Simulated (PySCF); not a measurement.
# One shape, several levels: AlH3F− (SMILES [H][Al-]([H])([H])[F])

Wanted: a comparison of 6 runs (PBE0/STO-6G, SVWN5/STO-6G, wB97X-V/STO-6G, MP2/STO-6G, CCSD(T)/STO-6G, FCI/STO-6G) of AlH3F−. The job is set up through a Python script.

The results are computed with PySCF 2.14.0.

15 further runs of the same task are left out: 3 that didn't finish, 12 set aside as unsound or not needed.

## (1) The structure to begin with

AlH3F− has 5 atoms, charge -1, and is taken as a singlet. As SMILES, `[H][Al-]([H])([H])[F]`. One bond was lengthened or shortened from a relaxed shape.

Bond lengths: Al1–F2 2.035 Å, Al1–H3 1.614 Å, Al1–H4 1.615 Å, Al1–H5 1.614 Å. Angles: F2–Al1–H3 108.1°, F2–Al1–H4 108.2°, F2–Al1–H5 108.2°, H3–Al1–H4 110.7°, H3–Al1–H5 110.8°, H4–Al1–H5 110.8°.

## (2) A single-point energy at PBE0/STO-6G (run 1)

Input file calc.py:

```python
from pyscf import gto, dft

mol = gto.M(
    atom=[
    ('Al', (-0.002972, 0.004122, -0.376674)),
    ('F', (0.011440, -0.019350, 1.657940)),
    ('H', (1.527478, 0.015402, -0.889454)),
    ('H', (-0.776962, 1.336532, -0.858964)),
    ('H', (-0.768592, -1.321058, -0.889374)),
],
    charge=-1,
    max_memory=1860,
    verbose=3,
    basis='sto-6g',
)

calc0 = dft.RKS(mol)
calc0.xc = 'pbe0'
calc0.conv_tol = 1e-10
calc0.grids.level = 5
calc0.kernel()
if not calc0.converged:
    calc0 = calc0.newton().run(calc0.mo_coeff, calc0.mo_occ)

e_final = calc0.e_tot
print('E(%s) = %.9f' % ('PBE0', e_final))
```

On the command line:

```bash
$ OMP_NUM_THREADS=1 python calc.py
```

The program printed:

```text
converged SCF energy = -342.26231192817
E(PBE0) = -342.262311928
```

Wall time 2.9 s (1 thread of Arm Neoverse V1, shared host); peak memory 0.19 GiB.

## (3) The energy at SVWN5/STO-6G (run 2)

Input file run.py:

```python
from pyscf import gto, dft

mol = gto.M(
    atom=[
    ('Al', (-0.002972, 0.004122, -0.376674)),
    ('F', (0.011440, -0.019350, 1.657940)),
    ('H', (1.527478, 0.015402, -0.889454)),
    ('H', (-0.776962, 1.336532, -0.858964)),
    ('H', (-0.768592, -1.321058, -0.889374)),
],
    charge=-1,
    verbose=3,
    basis='sto-6g',
    max_memory=1860,
    spin=0,
)

mf = dft.RKS(mol, xc='svwn')
mf.conv_tol = 1e-10
mf.grids.level = 5
mf.kernel()
if not mf.converged:
    mf = mf.newton().run(mf.mo_coeff, mf.mo_occ)

e_final = mf.e_tot
print('E(%s) = %.9f' % ('SVWN5', e_final))
```

On the command line:

```bash
$ OMP_NUM_THREADS=1 python run.py
```

The program printed:

```text
converged SCF energy = -340.656703075524
E(SVWN5) = -340.656703076
```

It took 2.4 s on 1 thread of Arm Neoverse V1, shared host; peak memory 0.14 GiB.

Runs 3 to 4 aren't shown in full; the table further down has their settings and results.

## (4) The energy at CCSD(T)/STO-6G (run 5)

Input file calc.py:

```python
from pyscf import gto, cc

mol = gto.M(
    atom='''
Al    -0.005616     0.007789    -0.711811
F      0.021618    -0.036566     3.133053
H      2.886515     0.029106    -1.680824
H     -1.468245     2.525679    -1.623207
H     -1.452428    -2.496438    -1.680673
''',
    verbose=4,
    charge=-1,
    max_memory=1860,
    unit='bohr',
    basis='sto-6g',
)

calc0 = mol.RHF()
calc0.conv_tol = 1e-10
calc0.kernel()
if not calc0.converged:
    calc0 = calc0.newton().run(calc0.mo_coeff, calc0.mo_occ)

mycc = cc.CCSD(calc0, frozen=6)
mycc.kernel()
e_t = mycc.ccsd_t()
etot = mycc.e_tot + e_t
print('Final energy', etot)
```

On the command line:

```bash
$ OMP_NUM_THREADS=1 python calc.py
```

The program printed:

```text
PySCF version 2.14.0

[... 55 lines left out ...]
converged SCF energy = -341.514145915143
[... 12 lines left out ...]
Init t2, MP2 energy = -341.56406588484  E_corr(MP2) -0.0499199696975528
[... 11 lines left out ...]
CCSD converged
[... 2 lines left out ...]
Final energy -341.5859227311551
```

Wall time 1.2 s (1 thread of Arm Neoverse V1, shared host); peak memory 0.12 GiB.

## (5) A single-point energy at FCI/STO-6G (run 6)

Input file job.py:

```python
from pyscf import gto, mcscf

system = gto.M(
    atom=[
    ('Al', (-0.002972, 0.004122, -0.376674)),
    ('F', (0.011440, -0.019350, 1.657940)),
    ('H', (1.527478, 0.015402, -0.889454)),
    ('H', (-0.776962, 1.336532, -0.858964)),
    ('H', (-0.768592, -1.321058, -0.889374)),
],
    charge=-1,
    max_memory=1860,
    verbose=3,
    basis='sto-6g',
)

calc0 = system.RHF()
calc0.conv_tol = 1e-10
calc0.kernel()
if not calc0.converged:
    calc0 = calc0.newton().run(calc0.mo_coeff, calc0.mo_occ)

cas = mcscf.CASCI(calc0, calc0.mo_coeff.shape[-1] - 6, (system.nelec[0] - 6, system.nelec[1] - 6))  # full CI above the frozen core
cas.fix_spin_(ss=0.0)
cas.kernel()
e_tot = cas.e_tot
print('E = %.10f Eh' % e_tot)
```

On the command line:

```bash
$ OMP_NUM_THREADS=1 python job.py
```

The program printed:

```text
converged SCF energy = -341.514145963466
CASCI E = -341.586119561741  E(CI) = -39.6837472944201  S^2 = 0.0000000
E = -341.5861195617 Eh
```

It took 2.5 s on 1 thread of Arm Neoverse V1, shared host; peak memory 0.14 GiB.

## (6) All runs side by side

| run | level | nlc grid | integration grid | energy (Eh) | HOMO energy (eV) | LUMO energy (eV) | HOMO–LUMO gap (eV) | wall time |
| --- | --- | --- | --- | --- | --- | --- | --- | --- |
| 1 | PBE0/STO-6G | – | 5 | -342.262312 | 4.91 | 14.71 | 9.80 | 2.9 s |
| 2 | SVWN5/STO-6G | – | 5 | -340.656703 | 7.39 | 13.56 | 6.17 | 2.4 s |
| 3 | wB97X-V/STO-6G | 1 | 5 | -342.399620 | 2.45 | 17.25 | 14.80 | 17 s |
| 4 | MP2/STO-6G | – | – | -341.564066 | -0.78 | 19.21 | 19.99 | 1.1 s |
| 5 | CCSD(T)/STO-6G | – | – | -341.585923 | -0.78 | 19.21 | 19.99 | 1.2 s |
| 6 | FCI/STO-6G | – | – | -341.586120 | -0.78 | 19.21 | 19.99 | 2.5 s |

## (7) Outcome

| quantity | value |
| --- | --- |
| run 6: total energy | -341.58612 Eh |
| run 6: HOMO energy (Hartree–Fock orbitals) | -0.78 eV |
| run 6: LUMO energy (Hartree–Fock orbitals) | 19.21 eV |
| run 6: HOMO–LUMO gap (to an unbound level, set by the basis) | 19.99 eV |
| run 6: correlation energy (6 core orbitals frozen) | -72.0 mEh |

What this shows: Against full CI in this basis: MP2 +22.1 mEh; CCSD(T) +0.2 mEh. Over runs 1, 2, 3 the HOMO–LUMO gap runs from 6.17 eV (SVWN5/STO-6G) to 14.80 eV (wB97X-V/STO-6G). The empty levels of an anion lie above zero and hang on the basis. Totals of different functionals can't be ranked against each other. In runs 1, 2, 3 the HOMO lies above zero, so the outermost electron may be held by the basis alone. In runs 1, 2, 3, 4, 5, 6 the basis is minimal, so the values are rough. All runs together took 27 s, the longest 17 s.
